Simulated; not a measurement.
Consider the isomerisation: `F[C@@H]1CC[C@H]1F` → `C/C(=C/F)CF`.

Gas-phase electronic energies from the program, PBE0-D4/def2-TZVP geometries. CCSD(T)/CBS is the MP2 limit (def2-TZVPP, def2-QZVPP) plus CCSD(T) − MP2 in def2-TZVPP, frozen cores. DFT in def2-TZVPP. B3LYP here is the variant with VWN-RPA as its local correlation; programs differ in this. Each species was taken in one conformer, which may not be the lowest.

(1) Is it downhill or uphill in electronic energy at CCSD(T)/CBS, and by how much? (An estimate is asked.)

(2) What do these levels give: PBE-D4, B97M-V, B3LYP-D4, BHLYP-D4, ωB97X-V, BLYP, r2SCAN, r2SCAN0, RPA@PBE/def2-TZVPP, CCSD/def2-SVP, MP2/def2-TZVPP, MP2/def2-QZVPP? (Best estimate.)

(3) What do rigid-rotor, harmonic-oscillator terms from PBE0-D4/def2-TZVP frequencies (298.15 K, 1 bar) make of the CCSD(T)/CBS value? (Best estimate.)

Largest T1 diagnostic among the species: 0.011.

Answers

(1) The calculation gave: Nearly level: ΔE = +2.4 kJ/mol.

(2) The calculation gave: PBE-D4 1.7, B97M-V 1.1, B3LYP-D4 -12.2, BHLYP-D4 -3.0, ωB97X-V 14.7, BLYP -24.1, r2SCAN 0.4, r2SCAN0 9.6, RPA@PBE/def2-TZVPP 4.7, CCSD/def2-SVP 3.0, MP2/def2-TZVPP 8.2, MP2/def2-QZVPP 7.7 kJ/mol.

(3) The calculation gave: ΔZPE = -5.0 kJ/mol, ΔH = +0.6 kJ/mol, ΔS = 31 J/(mol·K), ΔG = -8.8 kJ/mol.

From BLYP to BHLYP (50 % exact exchange), in def2-TZVPP and without D4, ΔE moves by +21.1 kJ/mol. In def2-TZVPP, CCSD(T) changes the Hartree–Fock value by +8.1 kJ/mol (the triples alone add −1.9 kJ/mol) and MP2 changes it by +13.3 kJ/mol. Leaving LDA and LC-ωPBE aside and taking each functional with its dispersion term where it has one, the values, not all of them listed here, spread over 40.7 kJ/mol, from BLYP-D4 to PBE-QIDH. LDA lies +16.3 kJ/mol from PBE without D4.

Wall times of runs on species here (12 atoms): BLYP-D4/def2-TZVPP single point (2 runs), 0.85 to 2 s each; PBE0-D4/def2-TZVPP single point (2 runs), 1.1 to 2.6 s each; B3LYP-D4/def2-TZVPP single point (2 runs), 1.7 to 4.1 s each; B97M-V/def2-TZVPP single point (2 runs), 2.8 to 7 s each; PBE0-D4/def2-TZVP relaxation (2 runs), 7.5 to 28 s each; CCSD(T)/def2-TZVPP single point (2 runs), 78 s to 3.7 min each. They ran on 4 threads of AMD EPYC 7B13 or AMD EPYC 9R45. The hosts were shared with other jobs. The program was a development build.
